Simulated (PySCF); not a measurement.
tert-pentyl-alcohol, C₅H₁₂O.
Bonds: C1–C2, C2–C3, C3–C4, C3–C5, C3–O6. Hydrogens: H7, H8, H9 on C1; H10, H11 on C2; H12, H13, H14 on C4; H15, H16, H17 on C5; H18 on O6.

Theory: PySCF 2.14.0, PBE0-D3(BJ)/def2-SVP geometry optimisation, gas phase.

What internal coordinates does the optimisation give?

| bond | length (pm) |
| --- | --- |
| C1–C2 | 151.9 |
| C2–C3 | 153.8 |
| C3–C4, C3–C5 | 152.4 |
| C3–O6 | 142.1 |
| C1–H7, C1–H8, C1–H9 | 110.0 |
| C2–H10, C2–H11 | 110.5 |
| C4–H12 and 5 like bonds | 110.0 |
| O6–H18 | 96.4 |

Bonds in one row agree within 1 pm and their mean is given. A selection of angles:
| angle | degrees |
| --- | --- |
| C2–C1–H7 | 110.2 |
| C2–C1–H8 | 111.2 |
| H7–C1–H8 | 108.4 |
| C1–C2–C3 | 114.8 |
| C1–C2–H10 | 109.3 |
| C1–C2–H11 | 110.6 |
| C3–C2–H10 | 107.2 |
| C3–C2–H11 | 108.9 |
| H10–C2–H11 | 105.6 |
| C2–C3–C4 | 109.7 |
| C2–C3–C5 | 112.0 |
| C2–C3–O6 | 109.9 |
| C4–C3–C5 | 110.2 |
| C4–C3–O6 | 109.6 |
| C5–C3–O6 | 105.4 |
| C3–C4–H12 | 110.2 |
| C3–C4–H13 | 111.6 |
| H12–C4–H13 | 108.6 |
| H12–C4–H14 | 108.1 |
| C3–O6–H18 | 107.5 |

Dihedral angles: C1–C2–C3–C4 -177° (antiperiplanar); H18–O6–C3–C2 -63° (synclinal). The mirror-image conformer, all signs reversed, is as good.

Of the pairs four or more bonds apart, O6···H7 is among the closest relative to their van der Waals radii: 2.58 Å, 95 % of the sum of Bondi's values.

Point group: C1 (no symmetry element, even within 0.4 Å). No frequency check. One conformer, not necessarily the lowest (C1–C2–C3–C4 -177°, C2–C3–O6–H -63°).

Hardware: an Arm Neoverse N1 with one thread, shared host with 64 logical CPUs at a one-minute load of 58. Cost: 2.0 min, 0.58 GiB resident at most. This is the geometry optimisation.
